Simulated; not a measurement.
input.yaml

```yaml
crystal:
  lattice:
    - [-1.9371262671, 1.9403186186, 1.5755713054]
    - [1.9403186186, -1.9371262671, 1.5755713054]
    - [1.9375352321, 1.9375352321, -1.5717016391]
  atoms:
    - { symbol: Pa, position: [0.0, 0.0, 0.0] }
hamiltonian:
  xc: pbesol
  pseudopotentials:
    kind: paw_fr
    paw:
      Pa: "pseudopotentials/Pa.paw"
basis:
  ecutwfc: 420
  fft_grid_basis: typed
kpoints:
  mp_grid: { grid: [13, 13, 11], shift: [0, 0, 0] }
magnetization:
  noncollinear: true
  spin_orbit: true
scf:
  occupations: { method: fermi_dirac, width: 0.1 }
```

and its output:

```
Warning: the record states the generating functional pbe (its physics header spells it `PBE`), which answers neither for hamiltonian.xc's functional nor for the pbesol family's — results may be inconsistent (PPs are generated against a specific XC)
band count auto-derived: 32 (N_el = 13.0; filled up to band 13; 22 by the electrons, moments and atoms)
Engine: dft, aarch64-unknown-linux-gnu
Pseudopotentials: kind: paw_fr
Pseudopotential: Pa, paw_fr, valence charge 13, recommended cutoff 420 eV (normal) 
Functional definition: PBEsol
  exchange = pbesol_x
  correlation = pbesol_c
non-collinear run that drives no moment, with spin-orbit: no starting moment large enough to seed its density (crystal.atoms[].spin), no starting occupations that ask for one, no magnetisation constraint and no magnetic field, so the semilocal B_xc is pinned to zero
Crystal: 1 atoms, lattice volume = 23.693 Å³
Basis set: ecut = 420 eV, 449 PW (Γ)
Bands: 32, of which v1, the nominal top of the filled ones, is band 13 counted from 1 (12 counted from 0)
Symmetry: 4 space group operations + 4 with time reversal
Magnetic group: BNS 12.59 (UNI 66), of the structure as read, at distance tolerance 2.9e-5 Å
k-points: 504 of 1859
Projection manifold: j_resolved (fully-relativistic pseudo-atomic orbitals)
Non-local potential: Pa, projectors of the file, l = 0: 3, l = 1: 4, l = 2: 4, l = 3: 6
PAW form: soft (Blöchl's): semilocal exchange-correlation on the pseudo side does not see the compensation charge
PAW frozen core: Pa, regenerated for the run's functional, and the local potential with it (the file was generated under x = pbe(κ = 0.804, μ = 0.2195149727645171), c = pbe(β = 0.06672455060314922))
PAW one-centre angular grid: Pa, 590 points (default); XC on 64 Gauss nodes
Initial density: superposition of atomic densities (chi_scale 0.1, normalization cell)
Initial wavefunctions: pseudopotential atomic-orbital guess
Functional: x = pbesol(κ = 0.804, μ = 0.12345679012345678), c = pbesol(β = 0.046)
SCF iter   1: F=—  HF=-13544.637665 eV  |F-HF|=—  |Δ(HF+E_count)|=         —  Δρ=8.05e-2  dr2=1.85e0  dr2_m=0.00e0 (ungated)  ethr=3.10e-3  |M|=0.00e0 ∫|m|=0.00e0 μB  |m|>n=0.0e0 m-floor=0.0e0 τ_xc=0.0e0  β_m=0.30  ⟨swp⟩=5.7  Hψ=42017  notcnv=0  defer=224
SCF iter   2: F=—  HF=-13544.305521 eV  |F-HF|=—  |Δ(HF+E_count)|=   3.32e-1  Δρ=5.25e-2  dr2=7.96e-1  dr2_m=0.00e0 (ungated)  ethr=3.10e-3  |M|=0.00e0 ∫|m|=0.00e0 μB  |m|>n=0.0e0 m-floor=0.0e0 τ_xc=0.0e0  β_m=0.56  ⟨swp⟩=2.3  Hψ=14224  notcnv=0  defer=2060
SCF iter   3: F=—  HF=-13544.053151 eV  |F-HF|=—  |Δ(HF+E_count)|=   2.52e-1  Δρ=1.42e-2  dr2=4.25e-2  dr2_m=0.00e0 (ungated)  ethr=3.10e-3  |M|=0.00e0 ∫|m|=0.00e0 μB  |m|>n=0.0e0 m-floor=0.0e0 τ_xc=0.0e0  β_m=0.75  ⟨swp⟩=2.5  Hψ=14359  notcnv=0  defer=2056
SCF iter   4: F=—  HF=-13544.060106 eV  |F-HF|=—  |Δ(HF+E_count)|=   6.96e-3  Δρ=5.01e-3  dr2=6.76e-3  dr2_m=0.00e0 (ungated)  ethr=3.27e-4  |M|=0.00e0 ∫|m|=0.00e0 μB  |m|>n=0.0e0 m-floor=0.0e0 τ_xc=0.0e0  β_m=0.71  ⟨swp⟩=2.3  Hψ=15064  notcnv=0  defer=1794
SCF iter   5: F=—  HF=-13544.058194 eV  |F-HF|=—  |Δ(HF+E_count)|=   1.91e-3  Δρ=7.78e-4  dr2=1.58e-4  dr2_m=0.00e0 (ungated)  ethr=5.20e-5  |M|=0.00e0 ∫|m|=0.00e0 μB  |m|>n=0.0e0 m-floor=0.0e0 τ_xc=0.0e0  β_m=0.78  ⟨swp⟩=2.7  Hψ=11620  notcnv=0  defer=1766
SCF iter   6: F=—  HF=-13544.058156 eV  |F-HF|=—  |Δ(HF+E_count)|=   3.82e-5  Δρ=1.10e-4  dr2=3.05e-6  dr2_m=0.00e0 (ungated)  ethr=1.22e-6  |M|=0.00e0 ∫|m|=0.00e0 μB  |m|>n=0.0e0 m-floor=0.0e0 τ_xc=0.0e0  β_m=0.72  ⟨swp⟩=2.2  Hψ=10281  notcnv=0  defer=1766
SCF iter   7: F=—  HF=-13544.058156 eV  |F-HF|=—  |Δ(HF+E_count)|=   5.89e-7  Δρ=3.32e-5  dr2=2.97e-7  dr2_m=0.00e0 (ungated)  ethr=2.35e-8  |M|=0.00e0 ∫|m|=0.00e0 μB  |m|>n=0.0e0 m-floor=0.0e0 τ_xc=0.0e0  β_m=0.68  ⟨swp⟩=1.8  Hψ=10081  notcnv=0  defer=1766
SCF iter   8: F=-13544.058155 eV  HF=-13544.058155 eV  |F-HF|=3.34e-9  |Δ(HF+E_count)|=   7.69e-8  Δρ=4.33e-6  dr2=4.76e-9  dr2_m=0.00e0 (ungated)  ethr=7.69e-10  |M|=0.00e0 ∫|m|=0.00e0 μB  |m|>n=0.0e0 m-floor=0.0e0 τ_xc=0.0e0  ⟨swp⟩=2.0  Hψ=13463  notcnv=0
SCF 1 converged in 8 iterations: F = -13544.058155 eV  dr2 = 4.76e-9
SCF converged after 8 iterations
Magnetization: |M| = 0.0000 μB,  M = (+0.0000, +0.0000, +0.0000) μB
Absolute magnetization: 0.0000 μB (∫|m|)
  site 0: m = (+0.0000, +0.0000, +0.0000) μB, |m| = 0.0000 μB  (R = 1.30 Å)
Free energy (F): -13544.058155 eV
Harris-Foulkes:  -13544.058155 eV  (|F-HF|=3.34e-9)
Internal energy: -13543.982147 eV  (E = F + TS)
E sigma→0 (E₀):  -13544.020151 eV
Entropy (-TS):   -0.076008 eV (-76.008 meV/atom)
Fermi energy:    21.063353 eV
--- Per-component energies (eV) ---
  E_band       = 70.924084
  E_kinetic    = 253.210160
  E_local      = -264.106155  (includes V_loc(G=0)·N_el)
  E_nonlocal   = 190.417734
  E_hartree    = 88.084896
  E_xc         = -235.508730
  E_vxc        = -180.891499  (∫ρ·V_xc dr)
  E_paw        = -12354.802256  (= ΣΔE_a)
  E_vpaw       = -103.877250  (= ΣTr[D̂ρ^β])
  E_aug_tail   = 0.000003  (compensation charges beyond the density's cutoff)
  E_ewald      = -1221.433586
  E_core_change = 0.155786  (= ΣΔE_core)
  E_smearing   = -0.076008  (= −TS)
  E_closure    = 0.000000  (closes the sum)
  Σ components = -13544.058155   (vs F -13544.058155, Δ=0.00e0)
```

Run time: the run behind this took 20 s (wall time) on 4 threads (processor not recorded). The program was a development build.
